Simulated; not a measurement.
# C3H5N: the cost of one run

Computed with the Python package of the program. Level of theory: CAM-B3LYP/def2-TZVP.

### 1 Starting point

Bond lengths: C1–C2 1.429 Å, C2–C3 1.405 Å, C2–N4 1.482 Å, C3–N4 1.167 Å, C1–H5 1.156 Å, C1–H6 1.108 Å, C1–H7 1.111 Å, C2–H8 1.117 Å, C3–H9 1.146 Å. Angles (14 of 16 angles, heavy atoms first): C1–C2–C3 123.9°, C1–C2–N4 120.4°, C3–C2–N4 47.6°, C2–C3–N4 69.7°, C2–N4–C3 62.7°, C1–C2–H8 113.3°, C3–C2–H8 120.7°, N4–C2–H8 113.9°, C2–C1–H5 110.1°, C2–C1–H6 115.7°, C2–C1–H7 113.6°, C2–C3–H9 134.3°, N4–C3–H9 156.0°, H5–C1–H6 103.8°.

No structure file is read: the coordinates are typed or built in the script.

### 2 The script

File c3h5n.py:

```python
# -*- coding: utf-8 -*-
from dataclasses import dataclass

import dft


@dataclass(frozen=True)
class RunConfig:
    basis: str = "def2-TZVP"
    functional: str = "cam_b3lyp"


settings = RunConfig()


def energy_of(molecule, charge=0, unpaired=0):
    calc = molecule.calculation().basis(gaussian=settings.basis).functional(settings.functional)
    if charge:
        calc = calc.charge(charge)
    if unpaired:
        calc = calc.spin("collinear", total=unpaired)
    return calc.run(threads=1, backend="cpu").report["free_energy_ev"]

geometry = (
    dft.Crystal.molecule()
    .atom("C", [-0.3325, 0.9681, 0.0732])
    .atom("C", [0.3092, -0.2257, -0.3808])
    .atom("C", [0.2868, -1.4425, 0.3209])
    .atom("N", [-0.4708, -1.4723, -0.5658])
    .atom("H", [-0.9523, 1.4358, -0.7834])
    .atom("H", [-1.0686, 0.8371, 0.8905])
    .atom("H", [0.3773, 1.7588, 0.396])
    .atom("H", [1.0679, -0.0429, -1.1798])
    .atom("H", [0.8713, -1.8627, 1.2121])
)

parent = energy_of(geometry, 0, 0)
cation = energy_of(geometry, 1, 1)
print(f"E(N)   = {parent:.5f} eV")
print(f"E(N-1) = {cation:.5f} eV  (1 unpaired)")
print(f"vertical ionisation energy {cation - parent:.3f} eV")
```

### 3 The input behind the calls

The package turns the script's settings into the engine's input (first run):

```yaml
crystal:
  periodic: [false, false, false]
  atoms:
    - { symbol: C, position_ang: [-0.3325, 0.9681, 0.0732] }
    - { symbol: C, position_ang: [0.3092, -0.2257, -0.3808] }
    - { symbol: C, position_ang: [0.2868, -1.4425, 0.3209] }
    - { symbol: "N", position_ang: [-0.4708, -1.4723, -0.5658] }
    - { symbol: H, position_ang: [-0.9523, 1.4358, -0.7834] }
    - { symbol: H, position_ang: [-1.0686, 0.8371, 0.8905] }
    - { symbol: H, position_ang: [0.3773, 1.7588, 0.396] }
    - { symbol: H, position_ang: [1.0679, -0.0429, -1.1798] }
    - { symbol: H, position_ang: [0.8713, -1.8627, 1.2121] }
basis:
  gaussian:
    orbitals: def2-TZVP
hamiltonian:
  xc: cam_b3lyp
```

### 4 Running it

Run with:

```
$ python c3h5n.py
```

What time and memory should one allow on 1 thread of Arm Neoverse V1, shared host?

About 14 s, with a peak of 0.41 GiB.
